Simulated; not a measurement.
A nudged elastic band was laid between two geometries of AlCl2H (4 atoms, charge 0, multiplicity 1).

These are results of RKS PBE0-D4/cc-pVDZ, not measurements.

- movable images: 7
- climbing image: yes
- spring: 5.0 eV/Å²
- optimiser: quadratic models (default)
- start path: through a guess of the saddle point
- force threshold: 0.05 eV/Å
- iteration limit: 60
- end points: relaxed

Initial state:

```xyz
4
Properties=species:S:1:pos:R:3
Al 0.319 0.000 0.349
H 0.090 0.000 1.903
Cl 2.269 0.000 -0.465
Cl -1.312 0.000 -0.997
```

Final state:

```xyz
4
Properties=species:S:1:pos:R:3
Al -1.405 0.000 0.377
H 2.063 0.000 1.742
Cl 1.830 0.000 0.470
Cl -1.122 0.000 -1.799
```

**Question.** Which bonds break or form, and what moves?

**Answer.** Bonds broken: Al1–H2, Al1–Cl3. Bonds formed: H2–Cl3. AlCl2H becomes AlCl + ClH.

**Question.** What energy profile does the band end with?

**Answer.** It converged. The highest image is number 3 of 0 to 8, 2.75 eV above the first end and 0.82 eV above the last; the last end lies 1.93 eV above the first. Neighbouring images differ by up to 1.3 eV, so the band resolves the path poorly. A vibrational analysis at the climbing image gives one clearly imaginary mode, 1036i cm⁻¹: a first-order saddle point. The orbitals stay closed-shell, which can raise the energy where a bond breaks towards radicals; this wasn't checked here.

```tsv
image	path coordinate (Å)	energy (eV)	Al1–H2 (Å)	Al1–Cl3 (Å)	H2–Cl3 (Å)
0	0.00	0.00	1.57	2.11	3.22
1	0.51	0.39	1.56	2.12	2.71
2	1.02	1.67	1.57	2.23	2.17
3	1.53	2.75	1.70	2.51	1.67
4	1.89	2.33	2.00	2.76	1.38
5	2.26	2.05	2.44	3.14	1.31
6	2.62	1.98	2.92	3.28	1.29
7	2.98	1.94	3.34	3.25	1.29
8	3.35	1.93	3.73	3.24	1.29
```

**Question.** What is the geometry of the highest image?

**Answer.** 
```xyz
4
Properties=species:S:1:pos:R:3
Al -0.374 0.000 0.550
H 1.082 0.000 1.435
Cl 2.091 0.000 0.104
Cl -1.432 0.000 -1.300
```

Time of the run: 2.1 min on 1 thread of AMD EPYC 7R43 64-Core Processor (Zen 3), on a shared host, peak memory 0.14 GiB.
